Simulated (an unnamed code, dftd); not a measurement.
System: PH₂, charge 0, doublet. PH2 (SMILES [PH2], doublet).
B3LYP-D3(BJ)/def2-TZVP minimum from the unnamed code:
```xyz
3

P      0.0052    -0.0015     0.1165
H     -0.0501     1.0329    -0.8596
H     -0.0274    -1.0099    -0.8876
```
Charge 0, spin multiplicity 2.

Property: enthalpy of formation at 298 K (by atomisation, with harmonic B3LYP-D3(BJ) thermal terms and the atoms' measured values of the G2/97 table; no spin-orbit terms), in kcal/mol. Radicals and triplets start from unrestricted determinants; spin-orbit coupling is neglected. Correlated methods leave the cores frozen. Rows without X2C or -DK are non-relativistic. CBS(X,Y): correlation extrapolated as X^-3, Hartree-Fock from the larger set (Q,5: extrapolated as (X+1)exp(-9√X)). A bracket is a step between two methods taken in the basis named. Functionals run without relativity, which enters their misses. Double hybrids freeze cores in their MP2 part. 'core' is core correlation in cc-pwCVTZ (1s frozen past Ne), 'X2C' scalar relativity in cc-pVTZ-DK, both at CCSD(T). Full CI freezes restricted core orbitals, also for open shells; the composite that ends in it estimates full CI at the basis-set limit. For partners of very few electrons the exact lower level stands in for a higher one.

Compared with CCSD(T)/CBS(cc-pV(Q+d)Z,cc-pV(5+d)Z) + [CCSDT(Q) - CCSD(T)]/cc-pV(Q+d)Z + [FCI - CCSDT(Q)]/cc-pV(D+d)Z + core + X2C (unnamed code): 31.9 kcal/mol.

Costs are rough ratios of core time, to one figure, on one kind of shared machine, summed over the single points of the molecules; atoms, geometries and frequencies are left out. The first row took roughly 0.7 core seconds; short runs hold start-up time.

```tsv
level	program	cost relative to the first row	difference (kcal/mol)
PBE0-D3(BJ)/def2-TZVPD	unnamed code + dftd3	1	0.8
B2PLYP-D3(BJ)/def2-TZVPD	unnamed code + dftd3	1	0.7
CCSD(T)/cc-pV(Q+d)Z	unnamed code	20	1.9
CCSDTQ/cc-pV(D+d)Z	unnamed code	100	15.0
FCI/cc-pV(D+d)Z	unnamed code	200	15.0
CCSDT(Q)/cc-pV(Q+d)Z	unnamed code	900	1.8
```

The dearest row costs roughly 900 times the first. Costs within a factor of two don't rank. The table holds for this case alone.
